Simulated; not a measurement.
difluoromethane (CH2F2), singlet, geometry from GFN2-xTB. Base run: HF/3-21G.

The program was given this input:
Input:
```yaml
crystal:
  periodic: [false, false, false]
  atoms:
    - {symbol: C, position_ang: [0.01968854, 0.00631445, 0.49889193]}
    - {symbol: F, position_ang: [-0.03994213, 1.08453031, -0.30145729]}
    - {symbol: F, position_ang: [0.01714658, -1.09184124, -0.27616403]}
    - {symbol: H, position_ang: [-0.87297769, -0.00966100, 1.13908803]}
    - {symbol: H, position_ang: [0.96000648, 0.03757263, 1.06615233]}
basis:
  gaussian:
    orbitals: 3-21G.json
hamiltonian:
  xc: hf
```
The basis file holds 3-21G in the JSON format of the Basis Set Exchange.

Variants of this job, named by their change:

```json
[
 {"change": "base", "ΔE vs base (kcal/mol)": "0.000", "<S^2>": "0.000"},
 {"change": "reference = unrestricted", "ΔE vs base (kcal/mol)": "0.000", "<S^2>": "0.000"},
 {"change": "charge = 0; multiplicity = 3; reference = restricted open-shell", "ΔE vs base (kcal/mol)": "267.8", "<S^2>": "2.000"},
 {"change": "charge = 2; multiplicity = 1", "ΔE vs base (kcal/mol)": "873.8", "<S^2>": "0.000"},
 {"change": "charge = 1; multiplicity = 4", "ΔE vs base (kcal/mol)": "543.8", "<S^2>": "3.758"},
 {"change": "charge = 1; multiplicity = 2", "ΔE vs base (kcal/mol)": "300.4", "<S^2>": "0.758"},
 {"change": "charge = 0; multiplicity = 5", "ΔE vs base (kcal/mol)": "528.9", "<S^2>": "6.013"},
 {"change": "charge = 0; multiplicity = 3", "ΔE vs base (kcal/mol)": "265.3", "<S^2>": "2.008"},
 {"change": "charge = -1; multiplicity = 2", "ΔE vs base (kcal/mol)": "158.7", "<S^2>": "0.764"},
 {"change": "charge = 0; multiplicity = 5; reference = restricted open-shell", "ΔE vs base (kcal/mol)": "534.4", "<S^2>": "6.000"}
]
```

All states are at the same geometry, so the differences are vertical. Another spin state of an ion may lie lower. Anions depend strongly on diffuse functions, and one that lies above the neutral species isn't bound at this level. A row whose <S^2> is well above S(S+1) is a mixture of spin states.
